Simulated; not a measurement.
Compare A (`N#COCF`) with its isomer B (`O=C=NCF`).

Calculated with an electronic-structure code (gas phase, PBE0-D4/def2-TZVP geometries, no zero-point term in ΔE). CBS: MP2 limit from def2 TZ/QZ plus the TZ coupled-cluster correction, frozen cores. This one scheme is used for every species. Functionals use def2-TZVPP. B3LYP here is the variant with VWN-RPA as its local correlation; programs differ in this. One conformer a species, not always the lowest.

Which is lower in electronic energy at CCSD(T)/CBS, and by how much? (An estimate is asked.)

The program gave: B, by 106.1 kJ/mol.

Give E(B) − E(A) in kJ/mol with B3LYP-D4, CCSD(T)/def2-TZVPP, HF/def2-TZVPP, PBE-D4, B3LYP, CCSD/def2-TZVPP, ωB97M-V. (Estimate.)

The program gave: B3LYP-D4 -124.8, CCSD(T)/def2-TZVPP -102.9, HF/def2-TZVPP -104.0, PBE-D4 -134.6, B3LYP -124.6, CCSD/def2-TZVPP -99.2, ωB97M-V -114.4. None reverses the order clearly.

Largest T1 diagnostic: 0.015.

From PBE to PBE0 (25 % exact exchange), in def2-TZVPP and without D4, E(B) − E(A) moves by +5.1 kJ/mol.

Wall-clock times of runs on species here (7 atoms): PBE-D4/def2-TZVPP single point (2 runs), 1.7 to 2 s each; PBE0-D4/def2-TZVP vibrational analysis, 89 s. They ran on 2 threads of AMD EPYC 7R13 or Arm Neoverse V1. The hosts were shared, and the program was a development build.
